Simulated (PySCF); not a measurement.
**Gas-phase XPS of `C/C(F)=C\F`, computed**

C3H4F2.
Geometry (PBE0-D3(BJ)/def2-SVP, Å), atoms numbered from 1 in this order:
```
atom  x, y, z in Å
C1    -1.1415   -0.0155    0.0584
C2     0.2637    0.4480    0.0513
F3     0.4252    1.7640    0.2338
C4     1.3556   -0.2969   -0.1193
F5     1.2660   -1.6142   -0.3060
H6    -1.6253    0.2303    1.0172
H7    -1.1836   -1.1007   -0.0955
H8    -1.7146    0.4829   -0.7397
H9     2.3714    0.1038   -0.1190
```

Method: delta-SCF UKS SCAN, pcX-2 on the ionised atom, pcseg-1 elsewhere, spin-free X2C in PySCF. Vertical ΔSCF values, vacuum level as zero.

**Question.** Give the core binding energies atom by atom.

**Answer.** 
```json
{"atom(s)": "F5", "environment": "vinyl fluorine", "level": "F 1s", "binding energy (eV)": "693.40", "above the level's lowest (eV)": "+0.07", "count": "1"}
{"atom(s)": "F3", "environment": "vinyl fluorine", "level": "F 1s", "binding energy (eV)": "693.33", "above the level's lowest (eV)": "0.00", "count": "1"}
{"atom(s)": "C2", "environment": "vinylic C–F carbon", "level": "C 1s", "binding energy (eV)": "293.15", "above the level's lowest (eV)": "+1.61", "count": "1"}
{"atom(s)": "C4", "environment": "vinylic C–F carbon", "level": "C 1s", "binding energy (eV)": "292.78", "above the level's lowest (eV)": "+1.24", "count": "1"}
{"atom(s)": "C1", "environment": "allylic carbon", "level": "C 1s", "binding energy (eV)": "291.54", "above the level's lowest (eV)": "0.00", "count": "1"}
```

Lowest listed C 1s: C1, bonded to C and 3 H. Highest, 1.61 eV above it: C2, bonded to F, C (double bond) and C.

The 2 F 1s values lie within 0.07 eV of each other; Gaussian lines of 0.5 eV full width would blend them into one maximum.

**Question.** Which effective nuclear charge Zeff reproduces each element's mean 1s value in the hydrogen-like formula E = 13.606 eV × Zeff²?

**Answer.** C (Z = 6): mean 292.5 eV, Zeff = 4.64, Z − Zeff = 1.36; F (Z = 9): mean 693.4 eV, Zeff = 7.14, Z − Zeff = 1.86. Means run over the listed sites, weighted by atom count.

**Question.** Which photon wavelength matches the C 1s of C1 threshold?

**Answer.** λ = hc/E = 12398.42 eV Å / 291.54 eV = 42.527 Å.

Geometry: PBE0-D3(BJ)/def2-SVP; no solvent, vibrations or thermal averaging.

The PySCF run behind this (9 atoms in its input) needed 25 s (wall time) on one thread (processor not recorded).
